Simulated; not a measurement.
Job for the program: R-SVWN5/def2-TZVPPD on SiH4 (SMILES [SiH4]). Files ending in .json are basis or fitting sets from the Basis Set Exchange.

Input:
```yaml
crystal:
  periodic: [false, false, false]
  atoms:
    - {symbol: Si, position_ang: [0.14733437, 0.13955350, 0.02510142]}
    - {symbol: H, position_ang: [-0.52057854, 1.42005955, 0.34303696]}
    - {symbol: H, position_ang: [-0.59881188, -0.96454508, 0.67923649]}
    - {symbol: H, position_ang: [1.53250771, 0.15005967, 0.54314780]}
    - {symbol: H, position_ang: [0.15037037, -0.08617688, -1.43614751]}
basis:
  gaussian:
    orbitals: def2-TZVPPD.json
hamiltonian:
  xc: {name: SVWN5}
scf: {lower_state_search: off}
```

The head of its log:

```
WARN dft: RAYON_NUM_THREADS=1 ignored (pool sized by the plan → 1); use --threads N
Functional definition: SVWN5
these checks for a lower state are left out or cut short: stability, starts, cluster_reference, orbital_swaps, neighbouring_geometries, increment
integrals: 0.02 GiB planned
541 factors; their error is unknown
mean field: 0.26 GiB planned
mean field evaluation 1: about -7908.6630 eV, gradient 1.6e1 eV
mean field evaluation 2: about -7909.2998 eV, gradient 1.0e1 eV
```

Task: What total energy does the run end on?

Result: -290.6749 hartree.
